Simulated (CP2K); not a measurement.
# GFN1-xTB run of CH6BN− (SMILES [BH2-]NC)

What is the vertical ionisation energy of CH6BN− at GFN1-xTB? 

The calculation is run with CP2K 2026.2.

3 further runs of the same task are left out: 3 set aside as unsound or not needed.

**1. Starting point**

CH6BN−: 9 atoms, total charge -1, spin state doublet. As SMILES, `[BH2-]NC`. Geometry: relaxed at GFN2-xTB.

Bond lengths: B1–N2 1.579 Å, N2–C3 1.427 Å, B1–H4 1.245 Å, B1–H5 1.244 Å, N2–H6 1.019 Å, C3–H7 1.094 Å, C3–H8 1.126 Å, C3–H9 1.111 Å. Some angles: B1–N2–C3 115.8°, B1–N2–H6 109.3°, C3–N2–H6 109.1°, N2–B1–H4 109.8°, N2–B1–H5 109.2°, N2–C3–H7 108.4°, N2–C3–H8 116.1°, N2–C3–H9 112.1°, H4–B1–H5 112.5°, H7–C3–H8 106.3°.

**2. A single-point energy at GFN1-xTB**

molecule.xyz

```xyz
9

B     -0.456320     0.668700    -1.196350
N     -0.238520     0.436010     0.349840
C      0.493030    -0.737430     0.704150
H     -1.253040    -0.177580    -1.642960
H     -0.846250     1.835380    -1.384020
H      0.223410     1.251260     0.750660
H     -0.012750    -1.603660     0.267280
H      1.560010    -0.782310     0.347900
H      0.530430    -0.890380     1.803490
```

qs.inp

```
&GLOBAL
 PROJECT_NAME qs
 RUN_TYPE ENERGY
 PRINT_LEVEL MEDIUM
&END GLOBAL
&FORCE_EVAL
 METHOD QS
 &DFT
  CHARGE -1
  MULTIPLICITY 2
  UKS T
  ! Quickstep
  &QS
   METHOD XTB
   EPS_DEFAULT 1.0E-10
   &XTB
    GFN_TYPE 1
    CHECK_ATOMIC_CHARGES F
   &END XTB
  &END QS
  ! cluster boundary conditions
  &POISSON
   PERIODIC NONE
   POISSON_SOLVER ANALYTIC
  &END POISSON
  &SCF
   SCF_GUESS ATOMIC
   EPS_SCF 1.0E-07
   MAX_SCF 40
   &OT ON
    MINIMIZER CG
    PRECONDITIONER FULL_ALL
   &END OT
   &OUTER_SCF
    EPS_SCF 1.0E-07
    MAX_SCF 10
   &END OUTER_SCF
  &END SCF
  ! extra output
  &PRINT
   &MOMENTS
    PERIODIC F
    REFERENCE COM
    MAX_MOMENT 1
   &END MOMENTS
   &MO_CUBES
    NLUMO 3
    NHOMO -1
    WRITE_CUBE F
   &END MO_CUBES
   &HIRSHFELD OFF
   &END HIRSHFELD
  &END PRINT
 &END DFT
 ! structure
 &SUBSYS
  ! vacuum box
  &CELL
   ABC [angstrom] 10.8 11.4 11.4
   PERIODIC NONE
  &END CELL
  &TOPOLOGY
   COORD_FILE_NAME molecule.xyz
   COORD_FILE_FORMAT XYZ
   &CENTER_COORDINATES
   &END CENTER_COORDINATES
  &END TOPOLOGY
 &END SUBSYS
&END FORCE_EVAL
```

Launch:

```console
$ OMP_NUM_THREADS=1 cp2k.psmp -i qs.inp -o qs.out
```

Standard output, cut to the lines that bear on the results:

```text
CP2K| version string:                                       CP2K version 2026.2
[...]
 GLOBAL| Method name                                                        CP2K
[...]
 GLOBAL| Run type                                                         ENERGY
[...]
                             - Atoms:                                          9
[...]
                             - Spherical basis functions:                     24
[...]
 Number of electrons:                                                         10
[...]
     1 OT CG       0.15E+00    0.0     0.03240964        -9.9822169529 -9.98E+00
[...]
    10 OT CG       0.36E+00    0.0     0.00000008       -10.0393344604 -1.14E-11
  *** SCF run converged in    10 steps ***
[...]
 TB_DIPOLE| Moment [Debye]          2.36136235      -1.66970418       3.51737635
 TB_DIPOLE| Derivative [a.u.]       0.00000000       0.00000000       0.00000000
[...]
 ENERGY| Total FORCE_EVAL ( QS ) energy [hartree]            -10.039334460375981
[...]
```

Run time: 0.54 s. Hardware: 1 thread of Arm Neoverse V1, shared host.

**3. Singlet neutral CH6BN at the same level**

molecule.xyz is that of step 2.

qs.inp

```
&GLOBAL
  PROJECT qs
  RUN_TYPE ENERGY
  PRINT_LEVEL MEDIUM
&END
&FORCE_EVAL
  METHOD Quickstep
  &DFT
    &QS
      METHOD XTB
      EPS_DEFAULT 1.0E-10
      &XTB
        GFN_TYPE 1
        CHECK_ATOMIC_CHARGES F
      &END
    &END
    &POISSON
      PERIODIC NONE
      POISSON_SOLVER ANALYTIC
    &END
    &SCF
      SCF_GUESS ATOMIC
      EPS_SCF 1.0E-07
      MAX_SCF 80
      &DIAGONALIZATION
        ALGORITHM STANDARD
      &END
      &MIXING
        METHOD DIRECT_P_MIXING
        ALPHA 0.4
      &END
    &END
    &PRINT
      &MOMENTS
        PERIODIC F
        REFERENCE COM
        MAX_MOMENT 1
      &END
      &MO ON
        ENERGIES T
        OCCUPATION_NUMBERS T
        NDIGITS 6
        &EACH
          QS_SCF 0
        &END
        ADD_LAST NUMERIC
      &END
      &HIRSHFELD OFF
      &END
    &END
  &END
  &SUBSYS
    &CELL
      ABC 10.8 11.4 11.4
      PERIODIC NONE
    &END
    &TOPOLOGY
      COORD_FILE_NAME molecule.xyz
      COORD_FILE_FORMAT XYZ
      &CENTER_COORDINATES
      &END
    &END
  &END
&END
```

Launch:

```console
$ OMP_NUM_THREADS=1 cp2k.psmp qs.inp > qs.out
```

Standard output, cut to the lines that bear on the results:

```text
CP2K| version string:                                       CP2K version 2026.2
[...]
 GLOBAL| Method name                                                        CP2K
[...]
 GLOBAL| Run type                                                         ENERGY
[...]
                             - Atoms:                                          9
[...]
                             - Spherical basis functions:                     24
[...]
 Number of electrons:                                                         18
[...]
     1 P_Mix/Diag. 0.40E+00    0.0     0.93710915        -9.8482385941 -9.85E+00
[...]
    17 DIIS/Diag.  0.97E-07    0.0     0.00000003        -9.8961925170 -1.07E-14
  *** SCF run converged in    17 steps ***
[...]
 TB_DIPOLE| Moment [Debye]          1.25784086      -0.13473740       0.29675281
 TB_DIPOLE| Derivative [a.u.]       0.00000000       0.00000000       0.00000000
[...]
 ENERGY| Total FORCE_EVAL ( QS ) energy [hartree]             -9.896192516957166
[...]
```

Wall time 0.34 s (1 thread of Arm Neoverse V1, shared host).

**4. Summary of results**

Level: GFN1-xTB.

| quantity | value |
| --- | --- |
| doublet CH6BN−: total energy | -10.03933 Eh |
| doublet CH6BN−: HOMO energy (highest over α and β) | -0.20 eV |
| doublet CH6BN−: dispersion energy | -4.92 kJ/mol |
| singlet neutral CH6BN: total energy | -9.89619 Eh |
| singlet neutral CH6BN: dipole moment (from atomic charges alone) | 1.30 D |
| singlet neutral CH6BN: HOMO energy | -11.30 eV |
| singlet neutral CH6BN: dispersion energy | -4.92 kJ/mol |
| vertical detachment energy (to the singlet neutral) | 3.895 eV |

Removing an electron at fixed nuclei costs 3.90 eV (90 kcal/mol). Only the singlet of the ionised species was computed; a triplet could lie lower. xTB total energies overstate such differences by several eV unless an empirical shift is taken off; none is applied here. The dipole (singlet neutral CH6BN) comes from point charges on the atoms alone, without atomic dipoles, so it is partial.
